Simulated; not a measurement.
Cohesive energy (eV/atom) of solids drawn from the class of tetrahedrally bonded semiconductors and semimetals, at two levels: PBEsol (PAW), and r²SCAN (PAW).

```json
[
 {"solid": "zinc-blende GaSb", "PBEsol": "3.21", "r²SCAN": "2.93", "shift (eV/atom)": "-0.28"},
 {"solid": "zinc-blende InSb", "PBEsol": "2.99", "r²SCAN": "2.72", "shift (eV/atom)": "-0.27"},
 {"solid": "zinc-blende InAs", "PBEsol": "3.27", "r²SCAN": "3.03", "shift (eV/atom)": "-0.24"},
 {"solid": "wurtzite BN (high-pressure phase)", "PBEsol": "7.39", "r²SCAN": "6.79", "shift (eV/atom)": "-0.60"},
 {"solid": "zinc-blende HgTe", "PBEsol": "1.84", "r²SCAN": "1.57", "shift (eV/atom)": "-0.27"},
 {"solid": "zinc-blende MgS (metastable phase)", "PBEsol": "3.95", "r²SCAN": "3.98", "shift (eV/atom)": "+0.03"}
]
```

The shifts run from -0.60 eV/atom to +0.03 eV/atom, with a median of -0.27 eV/atom.

Over all 6 rows r²SCAN is the larger in 1.

Database compounds that came out metallic weren't drawn.

The program's runs of these crystals have no spin polarisation.

Spin–orbit coupling is left out, also for the solids with elements from indium on (zinc-blende GaSb, zinc-blende InSb, zinc-blende InAs, zinc-blende HgTe); its size isn't shown.

Free atoms are spin-polarised, in the lowest state found; at levels without +SOC their spin–orbit coupling is left out. Each level is taken at its own relaxed cell. The program's density-functional and Hartree–Fock values are scalar-relativistic unless marked +SOC, with PAW data made under PBE.
